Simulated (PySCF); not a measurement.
Molecule: `c1nncs1`, C$_{2}$H$_{2}$N$_{2}$S.

Structure with atom numbers: `[cH:1]1[n:2][n:3][cH:4][s:5]1` (H(Xn): hydrogen on atom n).

Spin–spin couplings on one PBE0-D3(BJ)/def2-SVP geometry, PySCF 2.14.0 with density-fitted response routines, gas phase, non-relativistic, equivalent pairs averaged; isotopes 13C, 1H, 33S, 15N; functional B3LYP.

**Question.** How do the couplings (Hz) change with the basis set? Times are CPU seconds on shared hosts with different chips, so compare them loosely. Far from the basis limit: pcJ-0, 6-31G*, def2-TZVP, cc-pVTZ.

**Answer.** 
```
    basis set  functions  1J(C1,H(C1))  1J(C1,S5)  1J(N2,N3)  1J(C1,N2)  2J(S5,H(C1))  2J(N2,H(C1))  2J(C1,C4)  core-s
        pcJ-0         75         207.2      -38.9      -29.6       19.2          12.3          -9.8        5.5      10
       6-31G*         78         213.4      -13.8      -17.4       -3.4          11.8          -8.9        8.9     7.2
        pcJ-1        159         228.9      -23.0      -23.1        4.1          15.5         -13.0       10.8      17
    def2-TZVP        173         215.7      -20.7      -25.2        6.4          12.6         -13.3       10.8      24
      cc-pVTZ        182         206.6      -21.0      -22.7        0.2          13.6         -12.1        7.7      22
aug-cc-pVTZ-J        292         230.9      -24.3      -23.7        4.8          15.8         -13.9       11.1      55
        pcJ-2        306         228.7      -24.1      -23.6        4.9          15.7         -13.7       11.1      50
```

The Fermi-contact term samples the wavefunction at the nucleus, which is why sets with added tight s functions (names with J) are made for couplings.

Hardware used for the timed runs behind this: one thread of Arm Neoverse V2 (where recorded). Some machines were shared with other jobs.
